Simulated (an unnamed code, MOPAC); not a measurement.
Species: C2H5 (charge 0, doublet). SMILES: [CH2]C
Structure (B3LYP-D3(BJ)/def2-TZVP (unnamed code) minimum search):
```xyz
7

C     -0.0207    -0.6912     0.0019
C      0.0032     0.7917    -0.0023
H      0.9947    -1.1171     0.0074
H     -0.5251    -1.0873     0.8864
H     -0.5178    -1.0924    -0.8844
H      0.0727     1.3495     0.9213
H      0.0803     1.3441    -0.9285
```
Charge 0, spin multiplicity 2.

Wanted: vertical ionisation energy to the singlet, in eV. Conventions: PM7 with its own dispersion and hydrogen-bond terms; each state is the SCF solution reached for its charge and spin; open shells spin-unrestricted; no dispersion term unless named; no spin-orbit coupling; valence correlation only; non-relativistic; 6-31G* and kin with 6d, 5d where marked. CBS marks a two-point X^-3 extrapolation of the correlation energy; Hartree-Fock from the larger set. [CCSD(T)-MP2]/basis is that difference in the basis named. Ab initio and DFT rows: single points at B3LYP-D3(BJ) geometries (unnamed code). Semi-empirical rows: differences of heats of formation at the shared geometry for vertical values.

```
species            coefficient  E at B3LYP/6-31G* (unnamed code), Eh  E at PBE0/def2-TZVPD (unnamed code), Eh  heat of formation at PM7 (MOPAC), kcal/mol
-----------------  -----------  ------------------------------  ---------------------------------  ------------------------------------------
charge 1, singlet           +1                       -78.84938                          -78.76671                                      218.67
charge 0, doublet           -1                       -79.15777                          -79.08265                                       16.45
```

Coupled cluster (unnamed code) is a level with limits of its own, used here on species with T1 under 0.025 (0.045 for open shells) and stable references: RI-MP2/CBS(aug-cc-pVTZ,aug-cc-pVQZ)+[CCSD(T)-MP2]/aug-cc-pVTZ. Value to compare with, RI-MP2/CBS(aug-cc-pVTZ,aug-cc-pVQZ)+[CCSD(T)-MP2]/aug-cc-pVTZ (unnamed code): 8.57 eV. 1 Eh = 27.2114 eV and 1 eV = 23.0605 kcal/mol.

Task: Compute it at each level from the table, and compare with RI-MP2/CBS(aug-cc-pVTZ,aug-cc-pVQZ)+[CCSD(T)-MP2]/aug-cc-pVTZ (unnamed code).

Result: 
- B3LYP/6-31G*: the sum of coefficient times E is 0.30839 Eh, or 8.392 eV. Result: 8.39 eV. Its difference against RI-MP2/CBS(aug-cc-pVTZ,aug-cc-pVQZ)+[CCSD(T)-MP2]/aug-cc-pVTZ (unnamed code) is -0.18 eV.
- PBE0/def2-TZVPD: the sum of coefficient times E is 0.31594 Eh, or 8.597 eV. Result: 8.60 eV. Its difference against RI-MP2/CBS(aug-cc-pVTZ,aug-cc-pVQZ)+[CCSD(T)-MP2]/aug-cc-pVTZ (unnamed code) is 0.03 eV.
- PM7: the sum of coefficient times heat of formation is 202.22 kcal/mol, or 8.77 eV. Its difference against RI-MP2/CBS(aug-cc-pVTZ,aug-cc-pVQZ)+[CCSD(T)-MP2]/aug-cc-pVTZ (unnamed code) is 0.20 eV.
